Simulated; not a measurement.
How the TO(Γ) frequency of rock-salt TiN moves with the method

No measured value is used here.

Question: Put these levels in order of the TO(Γ) frequency that they give for rock-salt TiN, smallest first: LDA, PBE, PBEsol, r²SCAN.

Answer: PBE (504 cm⁻¹), r²SCAN (521 cm⁻¹), PBEsol (534 cm⁻¹), LDA (551 cm⁻¹)

Unless a cell is named, each level is at its own relaxed cell (LDA 9.08, PBE 9.58, PBEsol 9.29, r²SCAN 9.48 Å³/atom).

Each level is taken at its own relaxed cell. Cutoffs differ between the levels. The program's density-functional and Hartree–Fock values are scalar-relativistic unless marked +SOC, with PAW data made under PBE.
